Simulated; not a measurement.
What each rung costs, and what it gives

The pair of CH4 (SMILES C, atoms 1–5) and CO2 (SMILES O=C=O, atoms 6–8), both closed shells, in one local arrangement (a lower one may exist), relaxed at PBE0-D4/def2-TZVP:

| atom | x (Å) | y (Å) | z (Å) |
| --- | --- | --- | --- |
| C1 | 0.1330 | -0.0852 | -1.2947 |
| H2 | -0.6804 | 0.6358 | -1.2126 |
| H3 | -0.1658 | -1.0257 | -0.8320 |
| H4 | 1.0196 | 0.3077 | -0.7973 |
| H5 | 0.3568 | -0.2568 | -2.3472 |
| O6 | -0.9899 | -0.7226 | 2.1395 |
| C7 | -0.2211 | 0.1415 | 2.1600 |
| O8 | 0.5477 | 1.0055 | 2.1839 |

Interaction energies are counterpoise-corrected; the time is that of the whole pair.

Computed with an electronic-structure code (basis: as named in each row); correlated methods freeze the cores. B3LYP uses VWN-RPA correlation. Extrapolation: Hartree–Fock as exp(−7.88 √X), correlation as X^−2.97.

Times are rough, for one single point on 4 threads of a shared host (Intel Xeon 6975P-C).

The estimate by CCSD(T) at an estimated basis limit (MP2 extrapolated from triple and quadruple zeta, plus CCSD(T) − MP2 in triple zeta) is -0.90 kcal/mol.

| method | basis | time (s) | interaction energy (kcal/mol) | method less estimate |
| --- | --- | --- | --- | --- |
| HF | STO-3G | under 1 | 0.18 | 1.07 |
| PBE-D4 | STO-3G | under 1 | -0.67 | 0.22 |
| SPW92 | def2-SVP | under 1 | -1.09 | -0.19 |
| B3LYP-D4 | 6-31G | under 1 | -0.81 | 0.08 |
| PBE-D4 | def2-SVP | under 1 | -0.89 | 0.00 |
| PBE0-D4 | def2-SVP | under 1 | -0.81 | 0.09 |
| revPBE-D4 | def2-TZVPPD | under 1 | -0.65 | 0.25 |
| BLYP-D4 | def2-TZVPPD | under 1 | -0.60 | 0.29 |
| wB97M-V | def2-SVP | 1 | -0.66 | 0.24 |
| CCSD(T) | def2-SVP | 1 | -0.18 | 0.72 |
| PBE-D4 | def2-TZVPPD | 1 | -0.97 | -0.08 |
| PBE0-D4 | def2-TZVPPD | 1 | -0.89 | 0.01 |
| B3LYP-D4 | def2-TZVPPD | 1 | -0.75 | 0.14 |
| HSE06-D4 | def2-TZVPPD | 1 | -0.88 | 0.01 |
| r2SCAN-D4 | def2-TZVPPD | 1 | -0.93 | -0.03 |
| B2PLYP | def2-TZVPPD | 2 | -0.23 | 0.66 |
| B97M-V | def2-TZVPPD | 2 | -0.78 | 0.11 |
| wB97X-V | def2-TZVPPD | 2 | -0.90 | -0.01 |
| wB97M-V | def2-TZVPPD | 3 | -0.83 | 0.07 |
| MP2 | def2-QZVPPD | 8 | -0.85 | 0.05 |
| CCSD(T) | def2-TZVPPD | 20 | -0.78 | 0.12 |

T1 diagnostic: at most 0.019.
